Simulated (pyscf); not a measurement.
HO–P(OH)–OH + GaH₃ → HO–P(OH)–O–GaH₂ + H₂, a four-centre exchange (singlet surface; H–O, Ga–H broken, Ga–O, H–H formed). Optimised with ωB97X-D3(BJ)/def2-SVP in PySCF. Energies in kcal/mol from the separated reactants.

Small-basis levels: PySCF, no dispersion term, spherical d functions. AM1 to PM7: differences of heats of formation from MOPAC, which are fitted to 298 K values and so differ in kind from electronic energies by zero-point and thermal terms. GFN2-xTB: tblite. Cost: rough CPU time at the saddle relative to B3LYP/6-31G*+LANL2DZ, from one job on a shared machine.

```json
[
 {"level": "HF/STO-3G", "barrier": "34.9", "reaction energy": "-41.4", "cost": "0.06"},
 {"level": "HF/3-21G", "barrier": "-6.6", "reaction energy": "-55.9", "cost": "0.09"},
 {"level": "MP2/6-31G*+LANL2DZ", "barrier": "-7.2", "reaction energy": "-41.8", "cost": "0.1"},
 {"level": "SVWN5/6-31G*+LANL2DZ", "barrier": "-16.7", "reaction energy": "-34.9", "cost": "1"},
 {"level": "BP86/6-31G*+LANL2DZ", "barrier": "-8.1", "reaction energy": "-33.2", "cost": "2"},
 {"level": "PBE/6-31G*+LANL2DZ", "barrier": "-9.7", "reaction energy": "-33.5", "cost": "2"},
 {"level": "PBE/def2-SVP", "barrier": "-8.1", "reaction energy": "-26.0", "cost": "3"},
 {"level": "GFN2-xTB", "barrier": "-0.6", "reaction energy": "-28.7", "cost": "–"},
 {"level": "AM1", "barrier": "8.7", "reaction energy": "+0.5", "cost": "–"},
 {"level": "PM3", "barrier": "-32.2", "reaction energy": "-76.0", "cost": "–"},
 {"level": "PM6", "barrier": "-28.5", "reaction energy": "-87.8", "cost": "–"},
 {"level": "PM7", "barrier": "-15.5", "reaction energy": "-39.2", "cost": "–"},
 {"level": "ωB97M-D3(BJ)/def2-TZVP", "barrier": "1.7", "reaction energy": "-22.8", "cost": "–"}
]
```

Against the last row the barrier runs from -33.9 (PM3) to +33.2 kcal/mol (HF/STO-3G). At HF/3-21G, MP2/6-31G*+LANL2DZ, SVWN5/6-31G*+LANL2DZ, BP86/6-31G*+LANL2DZ, PBE/6-31G*+LANL2DZ, PBE/def2-SVP, GFN2-xTB, PM3, PM6, PM7 this geometry lies under one side, as a saddle that follows a bound adduct can. Each entry is a single point on another level's saddle, so it need not be that level's own barrier. ωB97M-D3(BJ)/def2-TZVP has limits of its own. On the reactant side the descent ends in an adduct with a Ga–O contact (not fully relaxed), 18.2 kcal/mol under the separated species and 17.4 kcal/mol under the saddle at ωB97X-D3(BJ)/def2-TZVP. On the product side the descent ends in H₂ beside HO–P(OH)–O–GaH₂, whose Ga–P and Ga–O contacts are internal (not fully relaxed), 1.3 kcal/mol under the separated products and 27.8 kcal/mol under the saddle at ωB97X-D3(BJ)/def2-TZVP. At ωB97X-D3(BJ)/def2-TZVP the barrier from the zero used here is -0.8 kcal/mol. HO–P(OH)–O–GaH₂ is closed into a four-membered ring by a dative Ga–O contact from an OH group, which also brings Ga close to P across the ring. This is the saddle that the search found; another between the same sides may lie lower. In the def2 sets elements up to Kr have no core potential.
